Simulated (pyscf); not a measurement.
# Atom transfer: O=MoH(Cl)(Cl)–Cl + H• → [O=MoH(Cl)–Cl]• + HCl

Gas phase, doublet surface, charge 0. Bonds broken: Mo2–Cl4. Bonds formed: Cl4–H7. Structures and frequencies: ωB97X-D3(BJ)/def2-SVP in PySCF.

Transition state (Å):

```xyz
7

O      0.6401     0.3809     0.8742
Mo    -0.9153     0.2503     0.3694
Cl    -0.6745    -1.6026    -0.9435
Cl    -2.1547     1.0168    -1.4899
Cl    -2.2346    -0.0475     2.1187
H     -0.9596     1.9009     0.2837
H      0.5899     1.2119    -1.5721
```

One imaginary mode, 342i cm⁻¹; descent along it reached the two sides named, in the forms told below.

```json
[
 {"bond": "Mo2–Cl4", "change": "breaks", "reactant side (Å)": "2.272", "saddle": "2.362", "product side": "2.8"},
 {"bond": "Cl4–H7", "change": "forms", "reactant side (Å)": "3.7", "saddle": "2.8", "product side": "1.276"}
]
```

Electronic energies relative to the separated reactants (kcal/mol):

```csv
level,barrier,reaction energy,reverse barrier
ωB97X-D3(BJ)/def2-TZVP,12.2,-47.5,59.7
PBE/def2-TZVP,11.1,-39.2,50.3
r²SCAN/def2-TZVP,9.7,-41.4,51.1
B3LYP-D3(BJ)/def2-TZVP,9.8,-47.4,57.2
PBE0-D3(BJ)/def2-TZVP,11.2,-45.9,57.1
M06-2X/def2-TZVP,11.1,-54.7,65.8
ωB97M-D3(BJ)/def2-TZVP,12.6,-53.7,66.3
HF/def2-TZVP,18.4,-71.7,90.1
```

With ωB97M-D3(BJ)/def2-TZVP energies and thermal terms (ideal gas, 1 atm, RRHO with modes under 100 cm⁻¹ raised to 100, one conformer, R ln 2 for chiral ones without a mode under 150 cm⁻¹), in kcal/mol:

```tsv
T (K)	ΔH‡	ΔG‡	ΔH	ΔG
298	12.2	18.8	-51.4	-54.9
600	11.9	25.6	-52.3	-58.2
900	11.6	32.5	-53.2	-61.0
1200	11.3	39.4	-54.2	-63.4
```

On the product side the descent ends in an adduct with a Cl–Mo contact (not fully relaxed), 1.3 kcal/mol over the separated species and 58.4 kcal/mol under the saddle at ωB97X-D3(BJ)/def2-TZVP. What is counted as broken (Cl–Mo) persists as a longer contact in the product adduct; parting that adduct is a step of its own. This saddle turned up in a search for another step; its sides and bond changes are read from the two ends of the descent. O=MoH(Cl)(Cl)–Cl lies 18.4 kcal/mol over its isomer HO–Mo(Cl)(Cl)–Cl [triplet] (electronic energy, ωB97M-D3(BJ)/def2-TZVP). One saddle was located; it need not be the lowest between these sides. The angle at the transferred Cl is 62°: a side-on saddle, likely not the lowest. Open-shell species with a d-block atom are single-reference here; other states, and whether the spin sits on metal or ligand, were not checked. Elements past Kr carry the def2 core potentials, without spin-orbit coupling.
